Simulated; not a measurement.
Interaction energy ladder

The pair of HCl (SMILES Cl, atoms 1–2) and C₃H₃N (SMILES C=CC#N, atoms 3–9), both closed shells, in one local arrangement (a lower one may exist), relaxed at PBE0-D4/def2-TZVP:

```tsv
atom	x (Å)	y (Å)	z (Å)
Cl1	-1.5689	-0.9647	-4.2030
H2	-1.0165	-0.6697	-3.0662
C3	0.1385	0.2988	2.0590
C4	0.8283	0.3464	0.9238
C5	0.2456	0.0251	-0.3333
N6	-0.2068	-0.2306	-1.3588
H7	-0.9054	0.0110	2.0780
H8	0.6114	0.5494	3.0000
H9	1.8738	0.6340	0.9003
```

Basis: def2-TZVPPD, with def2-QZVPPD for the basis limit; cores frozen in the correlated methods. B3LYP uses VWN-RPA correlation. Extrapolation: Hartree–Fock as exp(−7.88 √X), correlation as X^−2.97. Interaction energies count from these two fragments, frozen as in the pair, with the counterpoise correction; negative means bound.

Problem. What is the interaction energy by CCSD(T) at an estimated basis limit (MP2 extrapolated from triple and quadruple zeta, plus CCSD(T) − MP2 in triple zeta)? (An estimate is asked for; the value comes from the calculation.)

Solution. Computed: -23.1 kJ/mol. Hartree–Fock alone gives -13.8 kJ/mol at the basis limit. It counts from the two fragments frozen as in the pair.

The same quantity by other methods in triple zeta, and each one's difference from that estimate:
```json
{"method": "PBE-D4", "E_int (kJ/mol)": "-27.3", "difference": "-4.2"}
{"method": "revPBE-D4", "E_int (kJ/mol)": "-24.2", "difference": "-1.0"}
{"method": "BLYP-D4", "E_int (kJ/mol)": "-24.6", "difference": "-1.5"}
{"method": "r2SCAN-D4", "E_int (kJ/mol)": "-24.8", "difference": "-1.7"}
{"method": "B97M-V", "E_int (kJ/mol)": "-24.1", "difference": "-1.0"}
{"method": "PBE0-D4", "E_int (kJ/mol)": "-26.2", "difference": "-3.1"}
{"method": "B3LYP-D4", "E_int (kJ/mol)": "-25.0", "difference": "-1.9"}
{"method": "HSE06-D4", "E_int (kJ/mol)": "-26.2", "difference": "-3.1"}
{"method": "wB97X-V", "E_int (kJ/mol)": "-23.5", "difference": "-0.4"}
{"method": "wB97M-V", "E_int (kJ/mol)": "-22.7", "difference": "0.4"}
{"method": "B2PLYP", "E_int (kJ/mol)": "-22.4", "difference": "0.7"}
{"method": "HF", "E_int (kJ/mol)": "-13.9", "difference": "9.2"}
{"method": "MP2", "E_int (kJ/mol)": "-24.4", "difference": "-1.3"}
{"method": "CCSD", "E_int (kJ/mol)": "-19.6", "difference": "3.5"}
{"method": "CCSD(T)", "E_int (kJ/mol)": "-21.3", "difference": "1.8"}
```
Differences are method less estimate.

Problem. Which atoms make the shortest contact between the fragments?

Solution. H2 and N6, 1.94 Å apart.

Basis-set superposition shift (counterpoise-corrected less uncorrected): CCSD(T) 2.6; MP2 2.6; HF 0.3; PBE0-D4 0.5; wB97M-V 0.4 kJ/mol.

No T1 diagnostic of these runs exceeds 0.014. The restricted Hartree–Fock reference is unstable towards an unrestricted one at one or more of these structures.

For scale, one of the runs: CCSD(T)/def2-TZVPPD, 267 basis functions, launched by `dft run in.yaml --threads 4 --pin off --events-out ev --progress --plain --max-ram 9574MiB`. Time: 2.6 min of wall clock on 4 CPU threads of an Arm Neoverse V2; the host was shared. Peak host memory: 6.7 GiB.
